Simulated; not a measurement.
A made-up structure of C$_{2}$H$_{3}$OS (charge -1), closed shell:

```xyz
7
angstrom
C 0.1719 0.6652 0.0060
C -0.0726 -0.8441 0.0731
O 0.7674 -1.5324 0.6468
S -1.5255 -1.3914 -0.6789
H 1.1197 0.9136 0.4934
H -2.7313 -2.0151 -0.7601
H 0.1881 0.9941 -1.0355
```

It is relaxed with PBE-D4/def2-SVPD and then PBE0-D4/def2-TZVPD. Atoms count as bonded within 1.22 times the sum of their covalent radii (H–H: 0.88 Å). The end point is not checked to be a true minimum.

Question: Does its bonding change? (A judgement: the text doesn't fix the answer.)

Answer: Computed: No: no bond forms or breaks.

Where it ends: The first stage lowers the energy by 2.74 eV in 13 steps. It ends as C₂H₃OS ([CH2][C]([O])[SH]), total charge -1:
```xyz
7
angstrom
C 0.3753 0.4972 -0.1736
C -0.1385 -0.7420 0.0808
O 0.1462 -1.6440 0.8687
S -1.6192 -1.1190 -1.1076
H 1.2414 0.8338 0.3865
H -2.0134 -2.1886 -0.4028
H -0.0739 1.1524 -0.9073
```

Labels in which every atom is bracketed show which atoms are joined, not bond orders.

For scale, one of the runs: PBE0-D4/def2-TZVPD relaxation, 187 basis functions, launched by `dft run in.yaml --threads 2 --pin off --events-out ev --progress --plain --max-ram 4352MiB`. Hardware: 2 CPU threads of an Arm Neoverse V2, shared host. Wall time about 46 s.
